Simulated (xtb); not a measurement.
**[BSiNH5]− (SMILES BN[SiH2-]): a chain of runs**

Wanted: a structure relaxation (GFN-FF), then the harmonic vibrations of [BSiNH5]−. 

Program for the calculation: xtb 6.7.1.

5 further runs of the same task are left out: 1 for a known fault of the program, 1 that didn't finish, 3 set aside as unsound or not needed.

**1. The molecule**

[BSiNH5]−: 8 atoms, total charge -1, spin state singlet. SMILES: `BN[SiH2-]`. The shape is that of a GFN2-xTB optimisation. This is one conformer, not always the lowest. The run starts from this shape.

Bond lengths: B1–N2 1.361 Å, N2–Si3 1.805 Å, B1–H4 1.188 Å, B1–H5 1.204 Å, N2–H6 1.011 Å, Si3–H7 1.495 Å, Si3–H8 1.515 Å. Angles: B1–N2–Si3 129.7°, B1–N2–H6 118.1°, Si3–N2–H6 112.1°, N2–B1–H4 120.0°, N2–B1–H5 121.4°, N2–Si3–H7 100.9°, N2–Si3–H8 97.1°, H4–B1–H5 118.6°, H7–Si3–H8 98.7°.

**2. A structure relaxation at GFN-FF (ALPB woctanol, reference state reference) (run 1)**

Contents of mol.xyz:

```xyz
8
BH5NSi
B     -0.51294000     1.03425000    -0.71374000
N     -0.25144000     0.22391000     0.34748000
Si     0.12915000    -1.53969000     0.38518000
H     -0.50768000     0.58993000    -1.81546000
H     -0.76134000     2.20259000    -0.56457000
H     -0.28802000     0.62565000     1.27429000
H      1.26439000    -1.60392000    -0.58606000
H      0.92790000    -1.53272000     1.67289000
```

The run is started by

```sh
$ xtb mol.xyz --alpb woctanol reference --chrg -1 --gff -o vtight --pop -v > run.log 2> xtb.err
```

Standard output:

```text
* xtb version 6.7.1
[...]
      * Solvation model:               ALPB
        Solvent                        woctanol
[...]
        Solvent mass                       1.3023E+02 g/mol
[...]
   *** GEOMETRY OPTIMIZATION CONVERGED AFTER 46 ITERATIONS ***
[...]
         ::                     SUMMARY                     ::
         :::::::::::::::::::::::::::::::::::::::::::::::::::::
         :: total energy              -2.019284028218 Eh    ::
         :: total w/o Gsolv           -1.946725563407 Eh    ::
         :: total w/o Gsasa/hb        -2.012769423604 Eh    ::
         :: gradient norm              0.000123575981 Eh/a0 ::
         ::.................................................::
         :: bond energy               -0.891114179597 Eh    ::
         :: angle energy               0.003238753553 Eh    ::
         :: torsion energy             0.000064703561 Eh    ::
         :: repulsion energy           0.031263726659 Eh    ::
         :: electrostat energy        -1.086739884669 Eh    ::
         :: dispersion energy         -0.003413244979 Eh    ::
         :: HB energy                  0.000000000000 Eh    ::
         :: XB energy                  0.000000000000 Eh    ::
         :: bonded atm energy         -0.000025437936 Eh    ::
         :: external energy            0.000000000000 Eh    ::
[...]
molecular dipole:
                 x           y           z       tot (Debye)
 q only:       -0.054       0.065       0.053       0.255
           -------------------------------------------------
          |                Geometry Summary                 |
[...]
          | TOTAL ENERGY               -2.019284028218 Eh   |
          | GRADIENT NORM               0.000123575981 Eh/α |
           -------------------------------------------------
########################################################################
[WARNING] Runtime exception occurred
-1- gfnff_setup: Could not read topology file.
########################################################################
[...]
```

Standard error:

```text
normal termination of xtb
```

It also wrote xtbopt.xyz:

```text
8
 energy: -2.019284028218 gnorm: 0.000123575981 xtb: 6.7.1
B           -0.39956311259621        1.02649823519871       -0.70178431694612
N           -0.29710251406371        0.18851682878476        0.41475981989954
Si           0.05085527382919       -1.56863337941524        0.70470671579620
H           -0.16739393243969        0.62854142741772       -1.79253555584616
H           -0.75367247505040        2.15679318393001       -0.61543622534532
H           -0.58355461649460        0.56520807332283        1.32201255276920
H            0.76462527939140       -1.70677673465290       -0.55801444204730
H            1.38582609742390       -1.29014763458634        1.22630145171758
```

Run time: 0.03 s. Hardware: 1 thread of Intel Xeon Platinum 8375C at 2.90GHz (Ice Lake), shared host.

Steps, from the record of the run:

| step | energy from the first frame kept (eV) |
| --- | --- |
| 0 | 0.0000 |
| 2 | -0.1500 |
| 4 | -0.1524 |
| 6 | -0.1531 |
| 8 | -0.1534 |
| 10 | -0.1535 |
| 12 | -0.1536 |
| 14 | -0.1537 |
| 16 | -0.1538 |
| 18 | -0.1539 |
| 20 | -0.1541 |
| 22 | -0.1547 |
| 24 | -0.1552 |
| 26 | -0.1558 |
| 28 | -0.1564 |
| 30 | -0.1571 |
| 32 | -0.1578 |
| 34 | -0.1586 |
| 36 | -0.1590 |
| 38 | -0.1592 |
| 40 | -0.1594 |
| 42 | -0.1595 |
| 44 | -0.1595 |
| 45 | -0.1595 |

After the run. Bond lengths: B1–N2 1.400 Å, N2–Si3 1.815 Å, B1–H4 1.184 Å, B1–H5 1.188 Å, N2–H6 1.023 Å, Si3–H7 1.457 Å, Si3–H8 1.460 Å. Angles: B1–N2–Si3 136.2°, B1–N2–H6 117.8°, Si3–N2–H6 105.6°, N2–B1–H4 121.3°, N2–B1–H5 122.2°, N2–Si3–H7 92.7°, N2–Si3–H8 92.7°, H4–B1–H5 116.4°, H7–Si3–H8 83.1°.

**3. The harmonic vibrations at GFN-FF (ALPB woctanol, reference state reference) (run 2)**

Contents of struc.xyz:

```xyz
8

B     -0.39956     1.02650    -0.70178
N     -0.29710     0.18852     0.41476
Si     0.05086    -1.56863     0.70471
H     -0.16739     0.62854    -1.79254
H     -0.75367     2.15679    -0.61544
H     -0.58356     0.56521     1.32201
H      0.76462    -1.70678    -0.55801
H      1.38583    -1.29015     1.22630
```

The run is started by

```sh
$ xtb struc.xyz --alpb woctanol reference --gfnff --hess --pop -v --chrg -1 > struc.out 2> xtb.err
```

Standard output:

```text
* xtb version 6.7.1
[...]
      * Solvation model:               ALPB
        Solvent                        woctanol
[...]
        Solvent mass                       1.3023E+02 g/mol
[...]
         ::                     SUMMARY                     ::
         :::::::::::::::::::::::::::::::::::::::::::::::::::::
         :: total energy              -2.019284027941 Eh    ::
         :: total w/o Gsolv           -1.946725557027 Eh    ::
         :: total w/o Gsasa/hb        -2.012769419803 Eh    ::
         :: gradient norm              0.000124211774 Eh/a0 ::
         ::.................................................::
         :: bond energy               -0.891114652757 Eh    ::
         :: angle energy               0.003238910534 Eh    ::
         :: torsion energy             0.000064708491 Eh    ::
         :: repulsion energy           0.031264023284 Eh    ::
         :: electrostat energy        -1.086739864677 Eh    ::
         :: dispersion energy         -0.003413244944 Eh    ::
         :: HB energy                  0.000000000000 Eh    ::
         :: XB energy                  0.000000000000 Eh    ::
         :: bonded atm energy         -0.000025436958 Eh    ::
         :: external energy            0.000000000000 Eh    ::
[...]
molecular dipole:
                 x           y           z       tot (Debye)
 q only:       -0.054       0.065       0.053       0.255
           -------------------------------------------------
          |               Frequency Printout                |
[...]
 projected vibrational frequencies (cm⁻¹)
eigval :       -0.00    -0.00     0.00     0.00     0.00     0.00
eigval :       22.91   145.80   164.41   275.44   380.15   545.41
eigval :      573.87   624.72   700.07   738.03   788.93   929.77
eigval :     1222.96  2101.99  2146.11  2327.37  2377.67  3242.60
 reduced masses (amu)
   1: 11.82   2: 22.76   3: 17.56   4: 17.54   5: 17.13   6:  6.19   7:  4.67   8:  4.96
   9: 11.20  10:  3.74  11:  2.55  12:  9.88  13:  1.95  14:  8.73  15:  1.78  16:  5.17
  17:  1.85  18:  3.93  19: 10.69  20:  1.87  21:  2.10  22:  1.60  23:  2.27  24:  1.89
[...]
         ::                  THERMODYNAMIC                  ::
         :::::::::::::::::::::::::::::::::::::::::::::::::::::
         :: total free energy          -2.002341134225 Eh   ::
         ::.................................................::
         :: total energy               -2.019284028033 Eh   ::
         :: zero point energy           0.045307017269 Eh   ::
         :: G(RRHO) w/o ZPVE           -0.028364123461 Eh   ::
         :: G(RRHO) contrib.            0.016942893807 Eh   ::
         :::::::::::::::::::::::::::::::::::::::::::::::::::::
[...]
          | TOTAL ENERGY               -2.019284028033 Eh   |
          | TOTAL ENTHALPY             -1.966484631870 Eh   |
          | TOTAL FREE ENERGY          -2.002341134225 Eh   |
          | GRADIENT NORM               0.000124212307 Eh/α |
[...]
[WARNING] Runtime exception occurred
-1- gfnff_setup: Could not read topology file.
########################################################################
[...]
```

Standard error:

```text
normal termination of xtb
```

Run time: 0.026 s. Hardware: 1 thread of Intel Xeon Platinum 8375C at 2.90GHz (Ice Lake), shared host.

**4. Outcome**

| quantity | value |
| --- | --- |
| run 1, GFN-FF: steric energy (arbitrary zero) | -2.01928 Eh |
| run 1, GFN-FF: dispersion energy | -8.96 kJ/mol |
| run 1, GFN-FF: solvent term in the energy | -190.5 kJ/mol |
| run 2, GFN-FF: lowest harmonic wavenumber | 23 cm⁻¹ |
| run 2, GFN-FF: highest harmonic wavenumber | 3243 cm⁻¹ |
| run 2, GFN-FF: zero-point energy | 119.0 kJ/mol |

**Reading.** The optimisation (run 1, GFN-FF) took 46 steps and changed the energy by -0.160 eV. All 18 modes (run 2, GFN-FF) are real, though the softest (23 cm⁻¹) is within numerical noise.
